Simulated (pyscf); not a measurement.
Structures and frequencies: ωB97X-D3(BJ)/def2-SVP in PySCF.

**Question.** For the elementary gas-phase step O=Mo(=O)(OH)–OH + H₂ -> O=MoH(OH)(OH)–OH (singlet surface; H–H broken, H–O, H–Mo formed), what barrier and reaction energy does ωB97M-D3(BJ)/def2-TZVP give, measured from the separated reactants?

**Answer.** ΔE‡ = 172.5 kJ/mol, ΔE = +44.1 kJ/mol. Zero-point energy shifts the barrier by +12.9 kJ/mol. It is an addition across a multiple bond or ene-type step, with an imaginary mode of 1648i cm⁻¹. On the product side the descent ends in a point that may be a rotor saddle (no frequency run), 19.2 kJ/mol over the lowest minimum found and 107.4 kJ/mol under the saddle at ωB97X-D3(BJ)/def2-TZVP. At the saddle there is also a short H–Mo contact that neither side keeps. One saddle was located; it need not be the lowest between these sides. Elements past Kr carry the def2 core potentials, without spin-orbit coupling.
